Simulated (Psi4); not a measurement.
# TPSSh/6-31G(d) (spherical functions) run of C4H8O (2-butanone)

Aim: the energy change on altering one bond length of C4H8O (2-butanone) at TPSSh/6-31G* (spherical functions), from 2 runs. 

The results are computed with Psi4 1.11.

**1. The molecule**

C4H8O: 13 atoms, total charge 0, spin state singlet. SMILES: `CCC(C)=O`. The shape is that of a PBE0-D4/def2-TZVP optimisation. This is one conformer, not always the lowest.

Bond lengths: C1–C2 1.527 Å, C2–C3 1.512 Å, C3–C4 1.505 Å, C3–O5 1.206 Å, C1–H6 1.091 Å, C1–H7 1.092 Å, C1–H8 1.093 Å, C2–H9 1.094 Å, C2–H10 1.092 Å, C4–H11 1.093 Å, C4–H12 1.095 Å, C4–H13 1.088 Å. Some angles: C1–C2–C3 110.3°, C2–C3–C4 116.7°, C2–C3–O5 121.3°, C4–C3–O5 121.9°, C1–C2–H9 109.9°, C1–C2–H10 110.0°, C3–C2–H9 110.1°, C3–C2–H10 107.8°, C2–C1–H6 110.6°, C2–C1–H7 110.5°.

**2. Energy and forces at TPSSh/6-31G(d) (spherical functions)**

Contents of calc.py:

```python
import psi4

psi4.set_memory('1600 MB')
psi4.set_num_threads(1)
psi4.core.set_output_file('psi4.out', False)

mol = psi4.geometry("""
0 1
C     -1.145600     1.128600    -0.438000
C      0.104000     0.866600     0.400200
C      0.917600    -0.253800    -0.206600
C      0.580900    -1.652300     0.236700
O      1.778900    -0.032900    -1.021800
H     -1.729800     1.946300    -0.012200
H     -0.871200     1.401500    -1.458700
H     -1.791800     0.248500    -0.484700
H     -0.181700     0.612400     1.425300
H      0.731300     1.759600     0.423400
H     -0.499800    -1.816400     0.230900
H      0.914800    -1.787200     1.270500
H      1.077500    -2.382200    -0.399800
units angstrom
symmetry c1
""")

psi4.set_options({
    'basis': '6-31G*',
    'reference': 'rks',
    'puream': True,
    'e_convergence': 1e-09,
    'd_convergence': 1e-08,
    'scf_type': 'pk',
    'dft_radial_points': 99,
    'dft_spherical_points': 590,
})

E, wfn = psi4.gradient('tpssh', molecule=mol, return_wfn=True)
psi4.oeprop(wfn, 'MULLIKEN_CHARGES', 'WIBERG_LOWDIN_INDICES', 'DIPOLE')
print('gradient / Eh bohr^-1')
print(E.np.round(6))
print(f'energy = {wfn.energy():.10f} Eh')
```

Launch:

```sh
$ python calc.py
```

psi4.out:

```text
[...]
  Running in c1 symmetry.
[...]
  Nuclear repulsion =  176.998044709955337
[...]
  Multiplicity = 1
[...]
  Nalpha       = 20
  Nbeta        = 20
[...]
    Number of basis functions: 86
[...]
   @RKS iter   1:  -232.10618695056479   -3.33354e-01   9.96949e-03 DIIS/ADIIS
[...]
   @RKS iter  12:  -232.47483714254491   -4.26326e-13   5.54354e-09 DIIS
[...]
    Orbital Energies [Eh]
    ---------------------
    Doubly Occupied:
       1A    -19.051659     2A    -10.198555     3A    -10.122100
       4A    -10.120323     5A    -10.118290     6A     -1.010849
       7A     -0.769782     8A     -0.714754     9A     -0.625765
      10A     -0.507779    11A     -0.451599    12A     -0.443354
      13A     -0.426158    14A     -0.391920    15A     -0.388842
      16A     -0.367731    17A     -0.350832    18A     -0.335797
      19A     -0.322060    20A     -0.216746
[...]
  @RKS Final Energy:  -232.47483714254491
   => Energetics <=
    Nuclear Repulsion Energy =            176.9980447099553373
    One-Electron Energy =                -664.3786144122351516
    Two-Electron Energy =                 285.0753466262024745
    DFT Exchange-Correlation Energy =     -30.1696140664675987
    Empirical Dispersion Energy =           0.0000000000000000
    VV10 Nonlocal Energy =                  0.0000000000000000
    Total Energy =                       -232.4748371425449136
[...]
  -Total Gradient:
     Atom            X                  Y                   Z
    ------   -----------------  -----------------  -----------------
       1        0.004536205125    -0.001661556813     0.002604264754
       2       -0.001435251282    -0.002716599536    -0.005092465426
       3        0.010654714430     0.002791563786    -0.010569357385
       4        0.001589152205     0.005058585433    -0.002259840328
       5       -0.018669659678    -0.004896346464     0.017771938071
       6        0.001365786812    -0.001909989221    -0.000917340106
       7       -0.000624750879    -0.000541306581     0.002055292285
       8        0.001386971991     0.001930297377     0.000084354693
       9        0.001059766886    -0.000153563961    -0.002353817786
      10       -0.000734610122    -0.001990925971    -0.000145799715
      11        0.002413721869     0.001239630069    -0.000028833666
      12       -0.000642441959     0.001156878946    -0.002323978637
[...]
 Multipole Moments:
 ------------------------------------------------------------------------------------
     Multipole            Electronic (a.u.)      Nuclear  (a.u.)        Total (a.u.)
 ------------------------------------------------------------------------------------
 L = 1.  Multiply by 2.5417464519 to convert [e a0] to [Debye]
 Dipole X            :          4.6803160           -5.4827707           -0.8024546
 Dipole Y            :         -0.0690659           -0.0712753           -0.1403412
 Dipole Z            :         -1.8490545            2.5349432            0.6858887
 Magnitude           :                                                    1.0649283
[...]
  Mulliken Charges: (a.u.)
   Center  Symbol    Alpha    Beta     Spin     Total
       1     C     3.24754  3.24754  0.00000 -0.49508
       2     C     3.18860  3.18860  0.00000 -0.37719
       3     C     2.77854  2.77854  0.00000  0.44293
       4     C     3.29033  3.29033  0.00000 -0.58066
       5     O     4.20632  4.20632  0.00000 -0.41265
       6     H     0.41361  0.41361  0.00000  0.17278
       7     H     0.40810  0.40810  0.00000  0.18380
       8     H     0.41884  0.41884  0.00000  0.16231
       9     H     0.42043  0.42043  0.00000  0.15913
      10     H     0.40668  0.40668  0.00000  0.18664
      11     H     0.41159  0.41159  0.00000  0.17683
[...]
```

Standard output:

```text
gradient / Eh bohr^-1
[[ 4.5360e-03 -1.6620e-03  2.6040e-03]
 [-1.4350e-03 -2.7170e-03 -5.0920e-03]
 [ 1.0655e-02  2.7920e-03 -1.0569e-02]
 [ 1.5890e-03  5.0590e-03 -2.2600e-03]
 [-1.8670e-02 -4.8960e-03  1.7772e-02]
 [ 1.3660e-03 -1.9100e-03 -9.1700e-04]
 [-6.2500e-04 -5.4100e-04  2.0550e-03]
 [ 1.3870e-03  1.9300e-03  8.4000e-05]
 [ 1.0600e-03 -1.5400e-04 -2.3540e-03]
 [-7.3500e-04 -1.9910e-03 -1.4600e-04]
 [ 2.4140e-03  1.2400e-03 -2.9000e-05]
 [-6.4200e-04  1.1570e-03 -2.3240e-03]
 [-8.9800e-04  1.6820e-03  1.1790e-03]]
energy = -232.4748371425 Eh
```

Run time: 1.8 min. Hardware: 1 thread of Intel Xeon Platinum 8259CL at 2.50GHz (Skylake/Cascade Lake), shared host; peak memory 0.99 GiB.

**3. The distorted shape, same level**

Contents of job.py:

```python
import psi4

psi4.set_memory('1600 MB')
psi4.set_num_threads(1)
psi4.core.set_output_file('psi4.out', False)

m = psi4.geometry("""
C
C 1 1.9855
C 2 1.51177 1 110.31423
C 3 1.505219 2 116.7423 1 -88.75306
O 3 1.206311 4 121.92931 2 -178.84759
H 1 1.091434 2 110.63073 3 -179.20269
H 1 1.091604 6 108.18219 2 -121.1791
H 1 1.092855 6 107.66916 7 -116.55654
H 2 1.094108 3 110.14589 5 -148.40196
H 2 1.091555 9 108.67653 3 -117.87651
H 4 1.093103 3 111.04291 5 -132.96884
H 4 1.094728 11 106.74172 3 118.59866
H 4 1.088346 11 110.32396 12 118.64773
symmetry c1
no_reorient
no_com
""")

options = {'puream': True, 'e_convergence': 1e-09, 'd_convergence': 1e-08, 'scf_type': 'pk', 'dft_radial_points': 99, 'dft_spherical_points': 590}
psi4.set_options(options)

e = psi4.gradient('tpssh/6-31G*')
print('gradient / Eh bohr^-1')
print(e.np.round(6))
for k, v in sorted(psi4.core.scalar_variables().items()):
    print(f'{k:45s} {v:18.10f}')
```

Launch:

```sh
$ python job.py
```

psi4.out:

```text
[...]
  Running in c1 symmetry.
[...]
  Nuclear repulsion =  169.255203460819871
[...]
  Multiplicity = 1
[...]
  Nalpha       = 20
  Nbeta        = 20
[...]
    Number of basis functions: 86
[...]
   @RKS iter   1:  -232.10694313271068   -6.75238e-01   9.28749e-03 ADIIS/DIIS
[...]
   @RKS iter  12:  -232.42601243376490   -4.74643e-12   5.84693e-09 DIIS
[...]
    Orbital Energies [Eh]
    ---------------------
    Doubly Occupied:
       1A    -19.049085     2A    -10.198409     3A    -10.146575
       4A    -10.144099     5A    -10.116137     6A     -1.008324
       7A     -0.741118     8A     -0.690644     9A     -0.649049
      10A     -0.500475    11A     -0.435993    12A     -0.428818
      13A     -0.421034    14A     -0.388248    15A     -0.386066
      16A     -0.363350    17A     -0.353911    18A     -0.343240
      19A     -0.294053    20A     -0.216105
[...]
  @RKS Final Energy:  -232.42601243376490
   => Energetics <=
    Nuclear Repulsion Energy =            169.2552034608198710
    One-Electron Energy =                -648.9938442918335113
    Two-Electron Energy =                 277.3644343242563082
    DFT Exchange-Correlation Energy =     -30.0518059270075959
    Empirical Dispersion Energy =           0.0000000000000000
    VV10 Nonlocal Energy =                  0.0000000000000000
    Total Energy =                       -232.4260124337649245
[...]
 Multipole Moments:
 ------------------------------------------------------------------------------------
     Multipole            Electronic (a.u.)      Nuclear  (a.u.)        Total (a.u.)
 ------------------------------------------------------------------------------------
 L = 1.  Multiply by 2.5417464519 to convert [e a0] to [Debye]
 Dipole X            :          3.3427538           -4.2173179           -0.8745642
 Dipole Y            :         -2.4738199            3.0339616            0.5601417
 Dipole Z            :          3.2868807           -3.6540792           -0.3671985
 Magnitude           :                                                    1.1015698
[...]
  -Total Gradient:
     Atom            X                  Y                   Z
    ------   -----------------  -----------------  -----------------
       1        0.000513981384    -0.000435108225    -0.049987893167
       2        0.000281794605     0.000110565849     0.051526305230
       3        0.014150994537    -0.010961124432     0.017902231565
       4        0.006007932067     0.001065970885    -0.001553892366
       5       -0.023956730644     0.012866197421    -0.007173301888
       6       -0.000174536907    -0.004214478460    -0.010222584783
       7       -0.003124064040     0.002035032096    -0.010698496035
       8        0.003252758256     0.002057212714    -0.010364169804
       9        0.002874746248    -0.002634105026     0.010732911041
      10       -0.003213497579    -0.001938866342     0.010911567874
      11        0.001424709364    -0.000039142976     0.001801605095
      12        0.002149831990    -0.000035442404    -0.002159135114
[...]
```

The script printed:

```text
gradient / Eh bohr^-1
[[ 5.1400e-04 -4.3500e-04 -4.9988e-02]
 [ 2.8200e-04  1.1100e-04  5.1526e-02]
 [ 1.4151e-02 -1.0961e-02  1.7902e-02]
 [ 6.0080e-03  1.0660e-03 -1.5540e-03]
 [-2.3957e-02  1.2866e-02 -7.1730e-03]
 [-1.7500e-04 -4.2140e-03 -1.0223e-02]
 [-3.1240e-03  2.0350e-03 -1.0698e-02]
 [ 3.2530e-03  2.0570e-03 -1.0364e-02]
 [ 2.8750e-03 -2.6340e-03  1.0733e-02]
 [-3.2130e-03 -1.9390e-03  1.0912e-02]
 [ 1.4250e-03 -3.9000e-05  1.8020e-03]
 [ 2.1500e-03 -3.5000e-05 -2.1590e-03]
 [-1.8600e-04  2.1150e-03 -7.1300e-04]]
CURRENT ENERGY                                   -232.4260124338
CURRENT REFERENCE ENERGY                         -232.4260124338
DD SOLVATION ENERGY                                 0.0000000000
DFT FUNCTIONAL TOTAL ENERGY                      -232.4260124338
DFT TOTAL ENERGY                                 -232.4260124338
DFT VV10 ENERGY                                     0.0000000000
DFT XC ENERGY                                     -30.0518059270
GRID ELECTRONS ALPHA                               19.9999981707
GRID ELECTRONS BETA                                19.9999981707
GRID ELECTRONS TOTAL                               39.9999963414
NUCLEAR REPULSION ENERGY                          169.2552034608
ONE-ELECTRON ENERGY                              -648.9938442918
PCM POLARIZATION ENERGY                             0.0000000000
PE ENERGY                                           0.0000000000
SCF ITERATION ENERGY                             -232.4260124338
SCF ITERATIONS                                     12.0000000000
SCF TOTAL ENERGY                                 -232.4260124338
TWO-ELECTRON ENERGY                               277.3644343243
XC GRID RADIAL POINTS                              99.0000000000
XC GRID SPHERICAL POINTS                          590.0000000000
XC GRID TOTAL POINTS                           709903.0000000000
```

Run time: 1.7 min. Hardware: 1 thread of Intel Xeon Platinum 8259CL at 2.50GHz (Skylake/Cascade Lake), shared host; peak memory 1.1 GiB.

**4. Outcome**

Level: TPSSh/6-31G* (spherical functions).

```
                                                         quantity          value
                                        first shape: total energy  -232.47484 Eh
                                       first shape: dipole moment         2.71 D
                                         first shape: HOMO energy       -5.90 eV
                                         first shape: LUMO energy       -0.54 eV
                                       first shape: HOMO–LUMO gap        5.36 eV
                            first shape: largest force on an atom     1.349 eV/Å
                                    distorted shape: total energy  -232.42601 Eh
                                   distorted shape: dipole moment         2.80 D
                                     distorted shape: HOMO energy       -5.88 eV
                                     distorted shape: LUMO energy       -1.00 eV
                                   distorted shape: HOMO–LUMO gap        4.88 eV
                        distorted shape: largest force on an atom     2.650 eV/Å
energy change with the C1–C2 bond stretched from 1.527 to 1.985 Å       1.329 eV
```

With the C1–C2 bond stretched from 1.527 to 1.985 Å the energy rises by 1.33 eV (128 kJ/mol). The first shape isn't relaxed at this level, so the change isn't measured from a minimum. The largest force (first shape) is 1.35 eV/Å: the shape isn't a stationary point for this species at this level. Mulliken charges (first shape) run from -0.58 on C4 to +0.44 on C3; they depend strongly on the basis.
